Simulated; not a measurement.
Species: CF4, SMILES `FC(F)(F)F` (charge 0, multiplicity 1).

### Question
Give a relaxed geometry from B3LYP-D3(BJ)/def2-TZVP.

### Answer
The end point of this relaxation, a regular tetrahedron (CF4 has no other conformers).
Z-matrix (Å, degrees):
```
C
F 1 1.3259
F 1 1.3259 2 109.47
F 1 1.3259 2 109.47 3 -120.00
F 1 1.3259 2 109.47 3 120.00
```
